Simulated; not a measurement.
Run this with the program's Python interface and show what comes out.

`bend_alfh2o.py`:
```python
"""Energy of AlFH2O against one bond angle."""

import dft
from ase import Atoms

atoms = Atoms(["O", "Al", "F", "H", "H"], positions=[
    (-1.02172, 0.32581, -0.32727),
    (0.47297, -0.13911, 0.1441),
    (0.77878, -1.5669, 0.91206),
    (-1.87114, 0.62867, -0.61433),
    (1.6411, 0.75153, -0.11456),
])

# start the scan from a relaxed geometry
first = (
    dft.Crystal.molecule_from_ase(atoms).calculation()
    .basis(gaussian="cc-pVDZ")
    .functional("r2scan", dispersion="d4")
    .relax(force_tolerance=0.02, max_steps=80)
)
atoms.positions = first.run().report["positions_ang"]

rows = []
for angle in [90, 100, 110, 120, 135, 150, 165, 179]:
    bent = atoms.copy()
    bent.set_angle(1, 0, 3, angle, indices=[3])
    calc = (
        dft.Crystal.molecule_from_ase(bent).calculation()
        .basis(gaussian="cc-pVDZ")
        .functional("r2scan", dispersion="d4")
    )
    rows.append((angle, calc.run().report["free_energy_ev"]))
floor = min(e for _, e in rows)
for angle, e in rows:
    print(f"angle Al1-O0-H3 = {angle:3d} deg   {1000 * (e - floor):9.1f} meV")
```

```console
$ python bend_alfh2o.py
angle Al1-O0-H3 =  90 deg       317.3 meV
angle Al1-O0-H3 = 100 deg       134.9 meV
angle Al1-O0-H3 = 110 deg        36.1 meV
angle Al1-O0-H3 = 120 deg         0.0 meV
angle Al1-O0-H3 = 135 deg        25.8 meV
angle Al1-O0-H3 = 150 deg       100.6 meV
angle Al1-O0-H3 = 165 deg       177.8 meV
angle Al1-O0-H3 = 179 deg       220.9 meV
```

The scan is rigid, and the energies are electronic, in a modest basis. The zero is the lowest point of the grid, which needn't be the minimum. It ran for 41 s on 1 thread of Arm Neoverse V2, with other jobs on the host, peak memory 0.2 GiB.
